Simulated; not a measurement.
Input file:

```yaml
crystal:
  periodic: [false, false, false]
  atoms:
    - {symbol: Hf, position_ang: [0.000000, 0.000000, 0.000000]}
    - {symbol: S, position_ang: [0.000000, 0.000000, 3.528000]}
basis:
  gaussian: {orbitals: def2-SVP}
correlation: {method: fic_mrcisd_q, electrons: outside_noble_gas, active_space: {window: {electrons: 2, orbitals: 2}, states: [{multiplicity: 1, weights: [1, 1]}], root: 5}}
```

```sh
$ dft run in.yaml --threads 1 --pin off --events-out ev --progress --plain --max-ram 2393MiB
```

Task: One thing in this input was set wrong on purpose, beside settings that are merely unusual. What is the gravest fault, and what does the program do?

Result: Root beyond the states. How the run ends: refused.
```
Error: the active space averages no state 5, counted from zero
```

The calculation behind this (2 atoms in its input) lasted 0.03 s of wall time on one thread of Arm Neoverse V1. The host was shared with other jobs. The program was a development build.
